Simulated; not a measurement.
# Structure relaxation of CuSn

Method: DFT PBE, scalar-relativistic, plane waves, PAW. Cutoff 420 eV, Γ-centred k mesh, Gaussian smearing, no spin polarisation in the final step.

The start puts CuSn on the zinc blende structure type (F-43m, No. 216), with Cu in place of Zn, Sn in place of S, at a guessed volume.

```yaml
crystal:
  lattice:
    - [0.00000, 2.73472, 2.73472]
    - [2.73472, 0.00000, 2.73472]
    - [2.73472, 2.73472, 0.00000]
  atoms:
    - { symbol: Cu, position: [0.00000, 0.00000, 0.00000] }
    - { symbol: Sn, position: [0.75000, 0.75000, 0.75000] }
```

Cell and atoms relax at zero pressure; the relaxation can't lower the symmetry of the start. After a coarse first stage the cell is made exact in the group found at 0.06 Å.

Formation energies are uncorrected and refer to the elements' standard structures at the same level.

Question: Which crystal results?

Answer: It keeps F-43m (No. 216). The result has the zinc blende structure. Conventional cell: a = 5.929 Å. Cu has 4 Sn at 2.57 Å; around Sn lie 4 Cu at 2.57 Å.

```xyz
2
Lattice="0.0000 2.9645 2.9645 2.9645 0.0000 2.9645 2.9645 2.9645 0.0000" Properties=species:S:1:pos:R:3 pbc="T T T"
Cu    0.0000    0.0000    0.0000
Sn    4.4467    4.4467    4.4467
```

Question: What are its volume, energy, density and gap?

Answer: The volume per atom is 26.05 Å³ and the density is 5.81 g/cm³. The energy over the elements is 0.48 eV/atom and the gap on the 16×16×16 mesh is 0 eV (a metal).

The final run used a 16×16×16 mesh on its 2-atom cell and 0.10 eV smearing. For metals, differences of a few meV/atom aren't resolved. A structure relaxed within its symmetry needn't be a true minimum. The steps took roughly 50 core-seconds in all.

Cost: 3 runs of about 0.79 core-minutes in all, on Intel Xeon 6975P-C (Granite Rapids) (shared hosts).